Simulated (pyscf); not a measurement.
Four-centre exchange: AsH₃ + GaH₃ → H₂Ga–AsH₂ + H₂

Gas phase, singlet surface, charge 0. Bonds broken: As1–H2, Ga5–H6. Bonds formed: As1–Ga5, H2–H6. PySCF, gas phase, ωB97X-D3(BJ)/def2-SVP geometries.

Transition state (Å):

```xyz
8

As    -1.6294    -0.7544     0.7983
H     -0.7082     0.8428     0.5228
H     -0.7701    -1.9024     0.3094
H     -2.6189    -0.8496    -0.3448
Ga    -0.1438     0.5106    -1.0827
H     -0.1044     1.7170     0.1263
H      1.2258    -0.2092    -1.0687
H     -1.1391     0.9590    -2.1782
```

One imaginary mode, 1287i cm⁻¹; descent along it reached the two sides named, in the forms told below.

```csv
bond,change,reactant side (Å),saddle,product side
As1–H2,breaks,1.528,1.864,3.3
Ga5–H6,breaks,1.571,1.708,2.475
As1–Ga5,forms,3.3,2.7,2.400
H2–H6,forms,2.514,1.134,0.764
```

Electronic energies relative to the separated reactants (kcal/mol):

| level | barrier | reaction energy | reverse barrier |
|---|---|---|---|
| ωB97X-D3(BJ)/def2-TZVP | 17.0 | -14.1 | 31.1 |
| PBE/def2-TZVP | 12.0 | -11.5 | 23.5 |
| r²SCAN/def2-TZVP | 12.8 | -11.8 | 24.5 |
| B3LYP-D3(BJ)/def2-TZVP | 18.0 | -10.7 | 28.7 |
| PBE0-D3(BJ)/def2-TZVP | 13.7 | -11.5 | 25.2 |
| M06-2X/def2-TZVP | 17.6 | -13.2 | 30.8 |
| ωB97M-D3(BJ)/def2-TZVP | 21.1 | -8.9 | 30.0 |
| HF/def2-TZVP | 39.4 | -5.0 | 44.4 |

With ωB97M-D3(BJ)/def2-TZVP energies and thermal terms (ideal gas, 1 atm, RRHO with modes under 100 cm⁻¹ raised to 100, one conformer, R ln 2 for chiral ones without a mode under 150 cm⁻¹), in kcal/mol:

| T (K) | ΔH‡ | ΔG‡ | ΔH | ΔG |
|---|---|---|---|---|
| 298 | 21.2 | 30.3 | -9.5 | -8.9 |
| 600 | 21.6 | 39.3 | -8.1 | -8.9 |
| 900 | 22.2 | 48.0 | -7.2 | -9.4 |
| 1200 | 22.9 | 56.5 | -6.7 | -10.3 |

On the reactant side the descent ends in a complex, 5.5 kcal/mol under the separated species and 22.5 kcal/mol under the saddle at ωB97X-D3(BJ)/def2-TZVP. At the saddle there is also a short Ga–H contact that neither side keeps. One saddle was located; it need not be the lowest between these sides. Elements up to Kr have no core potential and no relativistic terms here.
